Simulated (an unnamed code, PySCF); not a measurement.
This unnamed-code input computes a PBE/def2-TZVPD energy:

Unnamed-code input:
```yaml
crystal:
  periodic: [false, false, false]
  atoms:
    - {symbol: S, position_ang: [-0.00044994, -0.00182759, 0.34310573]}
    - {symbol: O, position_ang: [0.01517627, 1.33594181, -0.33598011]}
    - {symbol: O, position_ang: [-0.01427640, -1.33228663, -0.35023134]}
basis:
  gaussian:
    orbitals: def2-TZVPD
hamiltonian:
  xc: {name: PBE}
magnetization: {spin_polarized: true, initial_magnetization: 2}
output: {forces: true}
```

Question: Write an input for the same energy in PySCF and say what it gives.

Answer: 
```python
from pyscf import gto, scf, dft

mol = gto.M(
    atom='''
    S    -0.00044994   -0.00182759    0.34310573
    O     0.01517627    1.33594181   -0.33598011
    O    -0.01427640   -1.33228663   -0.35023134
    ''',
    basis='def2-tzvpd',
    charge=0,
    spin=2,
    verbose=4,
)

mf = dft.UKS(mol, xc='pbe').density_fit(auxbasis='def2-universal-jkfit')
mf.grids.level = 3
mf.conv_tol = 1e-9
mf.max_cycle = 100
mf.max_memory = 1500
mf.kernel()
if not mf.converged:
    mf = mf.newton()
    mf.kernel(mf.make_rdm1())
for _ in range(2):
    mo, _, stable, _ = mf.stability(return_status=True)
    if stable:
        break
    mf.kernel(mf.make_rdm1(mo, mf.mo_occ))
mf.analyze()
```
It gives -548.30303 Eh, and the unnamed code -548.30299 Eh, a difference of 0.04 mEh, from the treatment of integrals and grids.

This is an excited triplet: at this geometry the singlet lies 2.83 eV lower at wB97M-V/def2-TZVPD.
